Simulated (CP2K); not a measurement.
**[SF3]+ (SMILES F[S+](F)F): PBE0/TZV2P-MOLOPT-PBE0-GTH (core potential)**

What is the vertical electron affinity of [SF3]+ at PBE0/TZV2P-MOLOPT-PBE0-GTH (core potential)? 

Program for the calculation: CP2K 2026.2.

### 1 The structure to begin with

[SF3]+: 4 atoms, total charge +1, spin state singlet. SMILES: `F[S+](F)F`. The coordinates come from a PBE0-D4/def2-TZVP relaxation.

Bond lengths: F1–S2 1.503 Å, S2–F3 1.503 Å, S2–F4 1.503 Å. Angles: F1–S2–F3 99.6°, F1–S2–F4 99.6°, F3–S2–F4 99.6°.

### 2 A single-point energy at PBE0/TZV2P-MOLOPT-PBE0-GTH (core potential)

calc.inp reads:

```
&FORCE_EVAL
  METHOD Quickstep
  &DFT
    BASIS_SET_FILE_NAME BASIS_MOLOPT_UZH
    BASIS_SET_FILE_NAME BASIS_ADMM_UZH
    POTENTIAL_FILE_NAME POTENTIAL_UZH
    CHARGE 1
    &QS
      METHOD GPW
      EPS_DEFAULT 1.0E-10
    &END
    &MGRID
      CUTOFF 400
      REL_CUTOFF 50
      NGRIDS 4
    &END
    &POISSON
      PERIODIC NONE
      POISSON_SOLVER MULTIPOLE
    &END
    &SCF
      SCF_GUESS ATOMIC
      EPS_SCF 1.0E-06
      MAX_SCF 80
      ADDED_MOS 10
      &DIAGONALIZATION
        ALGORITHM STANDARD
      &END
      &MIXING
        METHOD DIRECT_P_MIXING
        ALPHA 0.4
      &END
    &END
    &XC
      &XC_FUNCTIONAL
        &PBE
          SCALE_X 0.75
          SCALE_C 1.0
        &END
      &END
      &HF
        FRACTION 0.25
        &SCREENING
          EPS_SCHWARZ 1.0E-09
        &END
        &MEMORY
          MAX_MEMORY 1050
        &END
      &END
    &END
    &AUXILIARY_DENSITY_MATRIX_METHOD
      ADMM_TYPE ADMMS
      EXCH_CORRECTION_FUNC PBEX
    &END
    &PRINT
      &MOMENTS
        PERIODIC F
        REFERENCE COM
        MAX_MOMENT 1
      &END
      &MO ON
        ENERGIES T
        OCCUPATION_NUMBERS T
        NDIGITS 6
        &EACH
          QS_SCF 0
        &END
        ADD_LAST NUMERIC
      &END
      &HIRSHFELD OFF
      &END
    &END
  &END
  &SUBSYS
    &CELL
      ABC 8.2 9.3 8.8
      PERIODIC NONE
    &END
    &COORD
      F      4.684220     4.907265     5.297590
      S      4.493970     4.657675     3.828090
      F      3.515780     3.518775     3.891230
      F      3.550830     5.781225     3.502410
    &END
    &KIND F
      BASIS_SET ORB TZV2P-MOLOPT-PBE0-GTH-q7
      BASIS_SET AUX_FIT admm-tzp-q7
      POTENTIAL GTH-PBE0-q7
    &END
    &KIND S
      BASIS_SET ORB TZV2P-MOLOPT-PBE0-GTH-q6
      BASIS_SET AUX_FIT admm-tzp-q6
      POTENTIAL GTH-PBE0-q6
    &END
  &END
&END

&GLOBAL
  PROJECT_NAME calc
  RUN_TYPE ENERGY
  PRINT_LEVEL MEDIUM
&END
```

Run with:

```sh
$ OMP_NUM_THREADS=1 cp2k.psmp calc.inp > calc.out
```

Log:

```text
CP2K| version string:                                       CP2K version 2026.2
[...]
 GLOBAL| Method name                                                        CP2K
[...]
 GLOBAL| Run type                                                         ENERGY
[...]
 DFT| Spin restricted Kohn-Sham (RKS) calculation                            RKS
 DFT| Multiplicity                                                             1
[...]
 DFT| Charge                                                                   1
[...]
 FUNCTIONAL| PBE:
 QS| Method:                                                                 GPW
[...]
 QS| Density cutoff [a.u.]:                                                200.0
[...]
 QS| Relative density cutoff [a.u.]:                                        25.0
[...]
                             - Atoms:                                          4
[...]
                             - Spherical basis functions:                    116
[...]
 Number of electrons:                                                         26
[...]
     1 P_Mix/Diag. 0.40E+00    3.3     1.55166120       -79.4579828173 -7.95E+01
[...]
    15 DIIS/Diag.  0.11E-05    2.8     0.00000054       -82.4304204944 -6.81E-12
  *** SCF run converged in    15 steps ***
[...]
  Overlap energy of the core charge distribution:               0.00000009040676
  Self energy of the core charge distribution:               -220.72348102213780
  Core Hamiltonian energy:                                     59.60650185180641
  Hartree energy:                                              94.56139383868927
  Exchange-correlation energy:                                -12.18737093058949
  Hartree-Fock Exchange energy:                                -3.68746432253090
  Total energy:                                               -82.43042049435576
[...]
                     Mulliken Population Analysis
 #  Atom  Element  Kind  Atomic population                           Net charge
       1     F        1          6.982032                              0.017968
       2     S        2          5.054106                              0.945894
       3     F        1          6.981854                              0.018146
       4     F        1          6.982009                              0.017991
 # Total charge                             26.000000                  1.000000
[...]
  Dipole moment [Debye]
    X=  0.1370765E+01 Y= -0.1848822E+00 Z= -0.9551949E+00  Total=      1.6809447
 ENERGY| Total FORCE_EVAL ( QS ) energy [hartree]            -82.430420494355758
[...]
```

Wall time 44 s (1 thread of Intel Xeon at 2.70GHz, shared host); peak memory 0.74 GiB.

### 3 Doublet neutral SF3 at the same level

job.inp reads:

```
&global
    project job
    run_type ENERGY
    print_level MEDIUM
&end global

&force_eval
    method QS
    &dft
        basis_set_file_name BASIS_MOLOPT_UZH
        basis_set_file_name BASIS_ADMM_UZH
        potential_file_name POTENTIAL_UZH
        multiplicity 2
        lsd T
        &qs
            method GPW
            eps_default 1.0E-10
        &end qs
        &mgrid
            cutoff 400
            rel_cutoff 50
            ngrids 4
        &end mgrid
        &poisson
            periodic NONE
            poisson_solver MULTIPOLE
        &end poisson
        # SCF settings
        &scf
            scf_guess ATOMIC
            eps_scf 1.0E-06
            max_scf 60
            added_mos 3
            &diagonalization
                algorithm STANDARD
            &end diagonalization
            &mixing
                method DIRECT_P_MIXING
                alpha 0.4
            &end mixing
        &end scf
        # exchange and correlation
        &xc
            &xc_functional
                &pbe
                    scale_x 0.75
                    scale_c 1.0
                &end pbe
            &end xc_functional
            # exact exchange
            &hf
                fraction 0.25
                &screening
                    eps_schwarz 1.0E-09
                &end screening
                &memory
                    max_memory 1050
                &end memory
            &end hf
        &end xc
        &auxiliary_density_matrix_method
            admm_type ADMMS
            exch_correction_func PBEX
        &end auxiliary_density_matrix_method
        &print
            &moments
                periodic F
                reference COM
                max_moment 1
            &end moments
            &mo ON
                energies T
                occupation_numbers T
                ndigits 6
                &each
                    qs_scf 0
                &end each
                add_last NUMERIC
            &end mo
            &hirshfeld OFF
            &end hirshfeld
        &end print
    &end dft
    # atoms, cell and kinds
    &subsys
        # box in angstrom
        &cell
            abc 8.2 9.3 8.8
            periodic NONE
        &end cell
        &coord
            F      0.623020     0.191030     1.167760
            S      0.432770    -0.058560    -0.301740
            F     -0.545420    -1.197460    -0.238600
            F     -0.510370     1.064990    -0.627420
        &end coord
        &topology
            &center_coordinates
            &end center_coordinates
        &end topology
        &kind F
            basis_set ORB TZV2P-MOLOPT-PBE0-GTH-q7
            basis_set AUX_FIT admm-tzp-q7
            potential GTH-PBE0-q7
        &end kind
        &kind S
            basis_set ORB TZV2P-MOLOPT-PBE0-GTH-q6
            basis_set AUX_FIT admm-tzp-q6
            potential GTH-PBE0-q6
        &end kind
    &end subsys
&end force_eval
```

Run with:

```sh
$ OMP_NUM_THREADS=1 cp2k.psmp -i job.inp > job.out 2>&1
```

Log:

```text
CP2K| version string:                                       CP2K version 2026.2
[...]
 GLOBAL| Method name                                                        CP2K
[...]
 GLOBAL| Run type                                                         ENERGY
[...]
 DFT| Spin unrestricted (spin-polarized) Kohn-Sham calculation               UKS
 DFT| Multiplicity                                                             2
[...]
 DFT| Charge                                                                   0
[...]
 FUNCTIONAL| PBE:
 QS| Method:                                                                 GPW
[...]
 QS| Density cutoff [a.u.]:                                                200.0
[...]
 QS| Relative density cutoff [a.u.]:                                        25.0
[...]
                             - Atoms:                                          4
[...]
                             - Spherical basis functions:                    116
[...]
 Number of electrons:                                                         14
[...]
     1 P_Mix/Diag. 0.40E+00    8.0     0.76029875       -80.1671384050 -8.02E+01
[...]
    51 DIIS/Diag.  0.22E-06    8.3     0.00000044       -82.6596605698 -2.84E-13
  *** SCF run converged in    51 steps ***
[...]
  Overlap energy of the core charge distribution:               0.00000009040676
  Self energy of the core charge distribution:               -220.72348102213780
  Core Hamiltonian energy:                                     60.52541677025641
  Hartree energy:                                              93.83258739626353
  Exchange-correlation energy:                                -12.50667491369720
  Hartree-Fock Exchange energy:                                -3.78750889085045
  Total energy:                                               -82.65966056975874
[...]
  Ideal and single determinant S**2 :                    0.750000       0.753735
[...]
                     Mulliken Population Analysis
 #  Atom  Element  Kind  Atomic population (alpha,beta) Net charge  Spin moment
       1     F        1         3.499349     3.525049    -0.024397    -0.025700
       2     S        2         3.431514     2.400619     0.167867     1.030895
       3     F        1         3.534723     3.537155    -0.071878    -0.002432
       4     F        1         3.534414     3.537178    -0.071592    -0.002764
 # Total charge and spin       14.000000    13.000000     0.000000     1.000000
[...]
  Dipole moment [Debye]
    X=  0.3397696E-02 Y=  0.4663058E-01 Z=  0.2646701E+00  Total=      0.2687679
 ENERGY| Total FORCE_EVAL ( QS ) energy [hartree]            -82.659660569758742
[...]
```

It took 6.6 min on 1 thread of Intel Xeon at 2.70GHz, shared host; peak memory 0.95 GiB.

### 4 Summary of results

At PBE0/TZV2P-MOLOPT-PBE0-GTH (core potential):

```
                                               quantity         value
                           singlet [SF3]+: total energy  -82.43042 Eh
                            singlet [SF3]+: HOMO energy     -19.14 eV
                            singlet [SF3]+: LUMO energy      -9.00 eV
                          singlet [SF3]+: HOMO–LUMO gap      10.14 eV
                      doublet neutral SF3: total energy  -82.65966 Eh
                     doublet neutral SF3: dipole moment        0.27 D
doublet neutral SF3: HOMO energy (highest over α and β)      -3.40 eV
 doublet neutral SF3: LUMO energy (lowest over α and β)      -0.80 eV
                              doublet neutral SF3: ⟨S²⟩         0.754
    vertical electron affinity (to the doublet neutral)      6.238 eV
```

What this shows: At fixed nuclei the extra electron is bound by 6.24 eV (144 kcal/mol).
